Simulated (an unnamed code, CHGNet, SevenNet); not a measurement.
**Chalcopyrite AgAlSe2: properties by level of theory**

```csv
level (code),lattice constant a (Å),c axis length (Å)
CHGNet-r²SCAN,6.128,10.353
SevenNet-0,6.060,11.109
SevenNet-l3i5,6.055,11.073
LDA (unnamed code),[?],[?]
PBEsol (unnamed code),5.907,[?]
r²SCAN (unnamed code),[?],10.929
```

Task: Fill in the missing entries.

Result: 
- LDA (unnamed code), lattice constant a (Å): 5.826
- LDA (unnamed code), c axis length (Å): 10.977
- PBEsol (unnamed code), c axis length (Å): 11.029
- r²SCAN (unnamed code), lattice constant a (Å): 6.003

The unnamed code's density-functional and Hartree–Fock values are scalar-relativistic unless marked +SOC, with PAW data made under PBE.

The computed numbers hold no vibrational or temperature effects.
